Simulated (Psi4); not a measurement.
# HOF (hypofluorous acid): r2SCAN/def2-SVP (ints tolerance 1e-08, sweep point 4)

Aim: the vertical ionisation energy of HOF (hypofluorous acid) at r2SCAN/def2-SVP (ints tolerance 1e-08, sweep point 4), from 2 runs. 

The calculation is run with Psi4 1.11.

4 further runs of the same task are left out: 4 set aside as unsound or not needed.

## 1. The system as given

HOF has 3 atoms, charge 0, and is taken as a singlet. SMILES: `OF`. The coordinates come from a GFN2-xTB relaxation.

Bond lengths: O1–F2 1.386 Å, O1–H3 0.971 Å. Angles: F2–O1–H3 102.3°.

## 2. A single-point energy at r2SCAN/def2-SVP (ints tolerance 1e-08, sweep point 4)

input.inp

```
memory 1600 mb

molecule {
  0 1
  O      0.414430    -0.197140     0.208800
  F     -0.212000     1.020440    -0.004820
  H     -0.202430    -0.823300    -0.203980
  units angstrom
  symmetry c1
}

set basis def2-SVP
set puream true
set scf_type direct
set dft_radial_points 99
set dft_spherical_points 590
set ints_tolerance 1e-08
set maxiter 60

energy('r2scan')
```

Run with:

```sh
$ psi4 -i input.inp -o input.out -n 1
```

input.out:

```text
[...]
  Running in c1 symmetry.
[...]
  Nuclear repulsion =   34.420598141556617
[...]
  Multiplicity = 1
[...]
  Nalpha       = 9
  Nbeta        = 9
[...]
    Number of basis functions: 33
[...]
   @DF-RKS iter   1:  -175.26382889250962   -2.33109e-01   1.07707e-02 ADIIS/DIIS
[...]
   @RKS iter  10:  -175.31004272710564   -9.83056e-09   4.07764e-07 DIIS
[...]
    Orbital Energies [Eh]
    ---------------------
    Doubly Occupied:
       1A    -24.524084     2A    -19.052140     3A     -1.199800
       4A     -0.904983     5A     -0.540437     6A     -0.452622
       7A     -0.424639     8A     -0.326241     9A     -0.259890
[...]
  @RKS Final Energy:  -175.31004272710564
   => Energetics <=
    Nuclear Repulsion Energy =             34.4205981415566171
    One-Electron Energy =                -311.6433803040553130
    Two-Electron Energy =                 121.1783212593704349
    DFT Exchange-Correlation Energy =     -19.2655818239773744
    Empirical Dispersion Energy =           0.0000000000000000
    VV10 Nonlocal Energy =                  0.0000000000000000
    Total Energy =                       -175.3100427271056390
[...]
 Multipole Moments:
 ------------------------------------------------------------------------------------
     Multipole            Electronic (a.u.)      Nuclear  (a.u.)        Total (a.u.)
 ------------------------------------------------------------------------------------
 L = 1.  Multiply by 2.5417464519 to convert [e a0] to [Debye]
 Dipole X            :         -0.3770069           -0.0795225           -0.4565294
 Dipole Y            :          1.0961620           -1.7430680           -0.6469060
 Dipole Z            :         -0.0000000            0.0000000           -0.0000000
 Magnitude           :                                                    0.7917742
[...]
```

Run time: 4.5 s. Hardware: 1 thread of AMD EPYC 9R45 (Zen 5), shared host; peak memory 0.6 GiB.

## 3. The doublet cation

calc.dat

```
memory 1600 MB

molecule mol {
  1 2
  O      0.414430    -0.197140     0.208800
  F     -0.212000     1.020440    -0.004820
  H     -0.202430    -0.823300    -0.203980
  units angstrom
  symmetry c1
}

set {
  reference uks
  puream true
  scf_type direct
  dft_radial_points 99
  dft_spherical_points 590
  ints_tolerance 1e-08
  maxiter 150
}

e_tot, wfn = energy('r2scan/def2-SVP', return_wfn=True)
```

Run with:

```sh
$ psi4 -i calc.dat -o calc.out -n 1
```

calc.out:

```text
[...]
  Running in c1 symmetry.
[...]
  Nuclear repulsion =   34.420598141556617
[...]
  Multiplicity = 2
[...]
  Nalpha       = 9
  Nbeta        = 8
[...]
    Number of basis functions: 33
[...]
   @DF-UKS iter   1:  -174.81152536361498    2.19195e-01   9.92402e-03 ADIIS/DIIS
[...]
   @UKS iter  12:  -174.85192765974460   -1.06081e-08   9.42157e-07 DIIS
[...]
   @S^2 Observed:                7.534321390E-01
[...]
    Orbital Energies [Eh]
    ---------------------
    Alpha Occupied:
       1A    -25.006041     2A    -19.586154     3A     -1.664613
       4A     -1.379930     5A     -0.986703     6A     -0.911160
       7A     -0.899441     8A     -0.768276     9A     -0.764970
    Alpha Virtual:
      10A     -0.517776    11A     -0.253532    12A      0.223859
      13A      0.441172    14A      0.492350    15A      0.499892
      16A      0.679784    17A      0.755095    18A      0.773112
      19A      0.849502    20A      1.026260    21A      1.168750
      22A      1.184967    23A      1.793838    24A      1.917994
      25A      2.062520    26A      2.239645    27A      2.422205
[...]
  @UKS Final Energy:  -174.85192765974460
   => Energetics <=
    Nuclear Repulsion Energy =             34.4205981415566171
    One-Electron Energy =                -303.4839988760991787
    Two-Electron Energy =                 112.9927895759900309
    DFT Exchange-Correlation Energy =     -18.7813165011920979
    Empirical Dispersion Energy =           0.0000000000000000
    VV10 Nonlocal Energy =                  0.0000000000000000
    Total Energy =                       -174.8519276597446037
[...]
 Multipole Moments:
 ------------------------------------------------------------------------------------
     Multipole            Electronic (a.u.)      Nuclear  (a.u.)        Total (a.u.)
 ------------------------------------------------------------------------------------
 L = 1.  Multiply by 2.5417464519 to convert [e a0] to [Debye]
 Dipole X            :         -0.2786136           -0.0795225           -0.3581361
 Dipole Y            :          0.5775830           -1.7430680           -1.1654850
 Dipole Z            :         -0.0000000            0.0000000           -0.0000000
 Magnitude           :                                                    1.2192690
[...]
```

It took 7.5 s on 1 thread of AMD EPYC 9R45 (Zen 5), shared host; peak memory 0.6 GiB.

## 4. Summary of results

Level: r2SCAN/def2-SVP (ints tolerance 1e-08, sweep point 4).

| quantity | value |
| --- | --- |
| singlet HOF: total energy | -175.31004 Eh |
| singlet HOF: dipole moment | 2.01 D |
| singlet HOF: HOMO energy | -7.07 eV |
| singlet HOF: LUMO energy | -1.43 eV |
| singlet HOF: HOMO–LUMO gap | 5.64 eV |
| doublet cation: total energy | -174.85193 Eh |
| doublet cation: HOMO energy (highest over α and β) | -20.39 eV |
| doublet cation: LUMO energy (lowest over α and β) | -17.65 eV |
| doublet cation: ⟨S²⟩ | 0.753 |
| vertical ionisation energy (to the doublet cation) | 12.466 eV |

In words: The vertical ionisation energy comes to 12.47 eV (287 kcal/mol). The negative HOMO energy of the first species, 7.07 eV, lies 5.39 eV below that difference.
